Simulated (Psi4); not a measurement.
**BSiH4 (SMILES [BH][SiH3]): U-r2SCAN/def2-TZVP**

Aim: the vertical ionisation energy of BSiH4 at U-r2SCAN/def2-TZVP, from 2 runs. The job is set up through a Python script.

Program for the calculation: Psi4 1.11.

1 further run of the same task is left out (set aside as unsound or not needed).

**1. The structure to begin with**

BSiH4 has 6 atoms, charge 0, and is taken as a doublet. As SMILES, `[BH][SiH3]`. The shape is that of a GFN2-xTB optimisation.

Bond lengths: B1–Si2 1.908 Å, B1–H3 1.158 Å, Si2–H4 1.483 Å, Si2–H5 1.476 Å, Si2–H6 1.476 Å. Angles: B1–Si2–H4 119.8°, B1–Si2–H5 111.1°, B1–Si2–H6 111.7°, Si2–B1–H3 148.3°, H4–Si2–H5 103.5°, H4–Si2–H6 103.4°, H5–Si2–H6 106.3°.

**2. The energy at U-r2SCAN/def2-TZVP**

job.py

```python
import psi4

psi4.set_memory(1600000000)
psi4.set_num_threads(1)
psi4.core.set_output_file('run.log', False)

mol = psi4.geometry("""
0 2
B      0.938510    -0.830080     0.651420
Si    -0.268720     0.378400    -0.198310
H      1.206890    -1.921260     0.929580
H     -1.511470    -0.138420    -0.820190
H      0.392690     1.102720    -1.300860
H     -0.757900     1.408630     0.738360
symmetry c1
""")

options = {'basis': 'def2-TZVP', 'reference': 'uks', 'puream': True, 'e_convergence': 1e-09, 'd_convergence': 1e-08, 'scf_type': 'pk', 'dft_radial_points': 99, 'dft_spherical_points': 590, 'maxiter': 200}
psi4.set_options(options)

e_tot, wfn = psi4.energy("r2scan", return_wfn=True)
print('E =', round(e_tot, 9))
```

Run with:

```
$ python job.py
```

run.log (excerpt; [...] marks lines left out):

```text
[...]
  Running in c1 symmetry.
[...]
  Nuclear repulsion =   43.128188468135626
[...]
  Multiplicity = 2
[...]
  Nalpha       = 12
  Nbeta        = 11
[...]
    Number of basis functions: 92
[...]
   @UKS iter   1:  -316.49997674410434   -3.92918e-01   4.45561e-03 DIIS/ADIIS
[...]
   @UKS iter  14:  -316.59154566817244   -4.70095e-11   9.38910e-09 DIIS
[...]
   @S^2 Observed:                7.563544025E-01
[...]
    Orbital Energies [Eh]
    ---------------------
    Alpha Occupied:
       1A    -65.803100     2A     -6.674930     3A     -5.187510
       4A     -3.528660     5A     -3.528366     6A     -3.527410
       7A     -0.534731     8A     -0.448125     9A     -0.330960
      10A     -0.328403    11A     -0.314502    12A     -0.188186
    Alpha Virtual:
      13A     -0.133879    14A      0.032753    15A      0.045822
      16A      0.052973    17A      0.054421    18A      0.099249
      19A      0.133335    20A      0.146523    21A      0.149771
      22A      0.181637    23A      0.198432    24A      0.201840
      25A      0.217639    26A      0.221692    27A      0.292397
[...]
  @UKS Final Energy:  -316.59154566817244
   => Energetics <=
    Nuclear Repulsion Energy =             43.1281884681356260
    One-Electron Energy =                -521.9756870837197766
    Two-Electron Energy =                 188.6397702354685748
    DFT Exchange-Correlation Energy =     -26.3838172880568820
    Empirical Dispersion Energy =           0.0000000000000000
    VV10 Nonlocal Energy =                  0.0000000000000000
    Total Energy =                       -316.5915456681724436
[...]
 Multipole Moments:
 ------------------------------------------------------------------------------------
     Multipole            Electronic (a.u.)      Nuclear  (a.u.)        Total (a.u.)
 ------------------------------------------------------------------------------------
 L = 1.  Multiply by 2.5417464519 to convert [e a0] to [Debye]
 Dipole X            :          1.7172599           -1.6689275            0.0483325
 Dipole Y            :         -1.3038894            1.0986190           -0.2052704
 Dipole Z            :          1.1789496           -1.1267739            0.0521757
 Magnitude           :                                                    0.2172424
[...]
```

Standard output:

```text
E = -316.591545668
```

It took 37 s on 1 thread of AMD EPYC 9R45 (Zen 5), shared host; peak memory 0.86 GiB.

**3. The singlet cation: energy and gradient at r2SCAN/def2-TZVP**

calc.py

```python
import psi4

psi4.set_memory(1600000000)
psi4.set_num_threads(1)
psi4.core.set_output_file('psi4.out', False)

molecule = psi4.geometry("""
1 1
B
Si 1 1.907844
H 1 1.157616 2 148.29837
H 2 1.482655 1 119.76199 3 2.35337
H 2 1.47571 4 103.49692 1 124.31908
H 2 1.475812 5 106.26717 4 -108.55819
symmetry c1
""")

options = {'basis': 'def2-TZVP', 'puream': True, 'e_convergence': 1e-09, 'd_convergence': 1e-08, 'scf_type': 'pk', 'dft_radial_points': 99, 'dft_spherical_points': 590}
psi4.set_options(options)

e = psi4.gradient('r2scan', molecule=molecule)
print('gradient / Eh bohr^-1')
print(e.np.round(6))
```

Run with:

```
$ python calc.py
```

psi4.out (excerpt; [...] marks lines left out):

```text
[...]
  Running in c1 symmetry.
[...]
  Nuclear repulsion =   43.128188673615725
[...]
  Multiplicity = 1
[...]
  Nalpha       = 11
  Nbeta        = 11
[...]
    Number of basis functions: 92
[...]
   @RKS iter   1:  -316.23400528498883   -1.26946e-01   3.69486e-03 ADIIS/DIIS
[...]
   @RKS iter  11:  -316.28401679262123   -3.12639e-12   2.15151e-09 DIIS
[...]
    Orbital Energies [Eh]
    ---------------------
    Doubly Occupied:
       1A    -66.036791     2A     -7.019782     3A     -5.422928
       4A     -3.764512     5A     -3.763039     6A     -3.762828
       7A     -0.783704     8A     -0.701302     9A     -0.585045
      10A     -0.544064    11A     -0.538867
[...]
  @RKS Final Energy:  -316.28401679262123
   => Energetics <=
    Nuclear Repulsion Energy =             43.1281886736157247
    One-Electron Energy =                -516.2550577645369003
    Two-Electron Energy =                 182.9215737313380146
    DFT Exchange-Correlation Energy =     -26.0787214330381012
    Empirical Dispersion Energy =           0.0000000000000000
    VV10 Nonlocal Energy =                  0.0000000000000000
    Total Energy =                       -316.2840167926212303
[...]
 Multipole Moments:
 ------------------------------------------------------------------------------------
     Multipole            Electronic (a.u.)      Nuclear  (a.u.)        Total (a.u.)
 ------------------------------------------------------------------------------------
 L = 1.  Multiply by 2.5417464519 to convert [e a0] to [Debye]
 Dipole X            :         -0.0138435            0.0121023           -0.0017412
 Dipole Y            :         -0.4199682            0.4267998            0.0068315
 Dipole Z            :         -3.5877910            2.2537962           -1.3339948
 Magnitude           :                                                    1.3340134
[...]
  -Total Gradient:
     Atom            X                  Y                   Z
    ------   -----------------  -----------------  -----------------
       1        0.000350051511    -0.028834534065     0.001115504439
       2       -0.000016888512     0.019370829021    -0.050876615343
       3       -0.000157092661     0.010130170680     0.021744192822
       4        0.000535762657    -0.012351213680     0.014423859154
       5       -0.006811184141     0.005456929878     0.006853018935
       6        0.006104203172     0.005967014568     0.006681460104
[...]
```

On the terminal:

```text
gradient / Eh bohr^-1
[[ 3.5000e-04 -2.8835e-02  1.1160e-03]
 [-1.7000e-05  1.9371e-02 -5.0877e-02]
 [-1.5700e-04  1.0130e-02  2.1744e-02]
 [ 5.3600e-04 -1.2351e-02  1.4424e-02]
 [-6.8110e-03  5.4570e-03  6.8530e-03]
 [ 6.1040e-03  5.9670e-03  6.6810e-03]]
```

It took 22 s on 1 thread of AMD EPYC 9R45 (Zen 5), shared host; peak memory 0.87 GiB.

**4. Results**

At U-r2SCAN/def2-TZVP:

| quantity | value |
| --- | --- |
| doublet BSiH4: total energy | -316.59155 Eh |
| doublet BSiH4: dipole moment | 0.55 D |
| doublet BSiH4: HOMO energy (highest over α and β) | -5.12 eV |
| doublet BSiH4: LUMO energy (lowest over α and β) | -3.64 eV |
| doublet BSiH4: ⟨S²⟩ | 0.756 |
| singlet cation: total energy | -316.28402 Eh |
| singlet cation: HOMO energy | -14.66 eV |
| singlet cation: LUMO energy | -11.15 eV |
| singlet cation: HOMO–LUMO gap | 3.51 eV |
| singlet cation: largest force on an atom | 2.799 eV/Å |
| vertical ionisation energy (to the singlet cation) | 8.368 eV |

**Reading.** The vertical ionisation energy comes to 8.37 eV (807 kJ/mol). Only the singlet of the ionised species was computed; a triplet could lie lower.
